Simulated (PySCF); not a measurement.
# doublet [C2H2F2]−: levels of theory compared

Aim: a comparison of 6 runs (UHF/3-21G, U-r2SCAN/6-311+G**, U-revPBE/6-311+G**, UB3LYP/6-311+G**, UBHLYP/6-311+G**, UCAM-B3LYP/6-311+G**) of doublet [C2H2F2]−. 

Program for the calculation: PySCF 2.14.0.

2 further runs of the same task are left out: 1 that didn't finish, 1 set aside as unsound or not needed.

### 1 Starting point

The species is [C2H2F2]− (6 atoms), meant as a doublet with charge -1. As SMILES of the parent species, `F/C=C\F`. Geometry: relaxed at GFN2-xTB. That shape belongs to the parent species and isn't relaxed for this state.

Bond lengths: F1–C2 1.335 Å, C2–C3 1.321 Å, C3–F4 1.335 Å, C2–H5 1.079 Å, C3–H6 1.078 Å. Angles: F1–C2–C3 123.7°, C2–C3–F4 123.7°, F1–C2–H5 113.2°, C3–C2–H5 123.0°, C2–C3–H6 123.2°, F4–C3–H6 113.1°.

### 2 A single-point energy at UHF/3-21G (run 1)

Contents of run.py:

```python
from pyscf import gto, scf

mol = gto.M(
    atom='''
F      0.363508    -1.580491    -2.873971
C      0.765736     0.051552    -0.993448
C     -0.618677     0.144394     1.081698
F     -2.574884    -1.385339     1.528770
H      2.342599     1.298582    -1.333731
H     -0.278300     1.471303     2.590682
''',
    basis='3-21g',
    spin=1,
    charge=-1,
    max_memory=1860,
    unit='bohr',
    verbose=4,
)

mf = scf.UHF(mol)
mf.conv_tol = 1e-10
mf.kernel()
if not mf.converged:
    mf = mf.newton().run(mf.mo_coeff, mf.mo_occ)

energy = mf.e_tot
print('Final energy', energy)
```

On the command line:

```
$ OMP_NUM_THREADS=1 python run.py
```

The program printed:

```text
PySCF version 2.14.0

[... 86 lines left out ...]
converged SCF energy = -274.079534283118  <S^2> = 0.76183356  2S+1 = 2.0117988
Final energy -274.07953428311816
```

It took 0.68 s on 1 thread of Arm Neoverse V1, shared host; peak memory 0.1 GiB.

### 3 A single-point energy at U-r2SCAN/6-311+G(d,p) (run 2)

Contents of mol.xyz:

```xyz
6

F      0.192360    -0.836360    -1.520840
C      0.405210     0.027280    -0.525710
C     -0.327390     0.076410     0.572410
F     -1.362570    -0.733090     0.808990
H      1.239650     0.687180    -0.705780
H     -0.147270     0.778580     1.370930
```

Contents of input.py:

```python
from pyscf import gto, dft

mol = gto.M(
    atom='mol.xyz',
    basis='6-311+g**',
    spin=1,
    max_memory=1860,
    verbose=4,
    charge=-1,
)

myscf = dft.UKS(mol, xc='r2scan')
myscf.conv_tol = 1e-10
myscf.grids.level = 5
myscf.kernel()
if not myscf.converged:
    myscf = myscf.newton().run(myscf.mo_coeff, myscf.mo_occ)

e_tot = myscf.e_tot
print('E(%s) = %.9f' % ('R2SCAN', e_tot))
```

On the command line:

```
$ OMP_NUM_THREADS=1 python input.py
```

The program printed:

```text
PySCF version 2.14.0

[... 58 lines left out ...]
WARN: HOMO -0.0447462784330459 >= LUMO -0.0447462784330465
[... 58 lines left out ...]
converged SCF energy = -276.963538267266  <S^2> = 0.75047227  2S+1 = 2.0004722
E(R2SCAN) = -276.963538267
```

It took 2.4 min on 1 thread of Arm Neoverse V1, shared host; peak memory 0.57 GiB.

Runs 3 to 5 aren't shown in full; the table further down has their settings and results.

### 4 A single-point energy at UCAM-B3LYP/6-311+G(d,p) (run 6)

Contents of calc.py:

```python
from pyscf import gto, dft

molecule = gto.Mole()
molecule.atom = [
    ('F', (0.192360, -0.836360, -1.520840)),
    ('C', (0.405210, 0.027280, -0.525710)),
    ('C', (-0.327390, 0.076410, 0.572410)),
    ('F', (-1.362570, -0.733090, 0.808990)),
    ('H', (1.239650, 0.687180, -0.705780)),
    ('H', (-0.147270, 0.778580, 1.370930)),
]
molecule.max_memory = 1860
molecule.verbose = 3
molecule.spin = 1
molecule.basis = '6-311+g**'
molecule.charge = -1
molecule.build()

ks = dft.UKS(molecule, xc='cam-b3lyp')
ks.conv_tol = 1e-10
ks.grids.level = 5
ks.kernel()
if not ks.converged:
    ks = ks.newton().run(ks.mo_coeff, ks.mo_occ)

energy = ks.e_tot
print('E(%s) = %.9f' % ('CAM-B3LYP', energy))
```

On the command line:

```
$ OMP_NUM_THREADS=1 python calc.py
```

The program printed:

```text
WARN: HOMO -0.00260192608339344 >= LUMO -0.00260192608339441

converged SCF energy = -277.005531332577  <S^2> = 0.75024965  2S+1 = 2.0002496
E(CAM-B3LYP) = -277.005531333
```

Run time: 56 s. Hardware: 1 thread of Arm Neoverse V1, shared host; peak memory 0.52 GiB.

### 5 All runs side by side

```tsv
run	level	integration grid	energy (Eh)	HOMO energy (eV)	LUMO energy (eV)	⟨S²⟩	wall time
1	UHF/3-21G	–	-274.079534	2.99	14.52	0.762	0.68 s
2	U-r2SCAN/6-311+G**	5	-276.963538	2.67	3.23	0.750	2.4 min
3	U-revPBE/6-311+G**	5	-277.011933	2.66	3.12	0.750	40 s
4	UB3LYP/6-311+G**	5	-277.101129	2.43	3.53	0.750	47 s
5	UBHLYP/6-311+G**	5	-276.963712	2.18	4.12	0.750	45 s
6	UCAM-B3LYP/6-311+G**	5	-277.005531	1.87	4.30	0.750	56 s
```

### 6 What came out

| quantity | value |
| --- | --- |
| run 6: total energy | -277.00553 Eh |
| run 6: HOMO energy (highest over α and β) | 1.87 eV |
| run 6: LUMO energy (lowest over α and β) | 4.30 eV |
| run 6: ⟨S²⟩ | 0.750 |

Totals of different functionals can't be ranked against each other. In runs 1, 2, 3, 4, 5, 6 the HOMO lies above zero, so the outermost electron may be held by the basis alone. All runs together took 5.5 min, the longest 2.4 min.
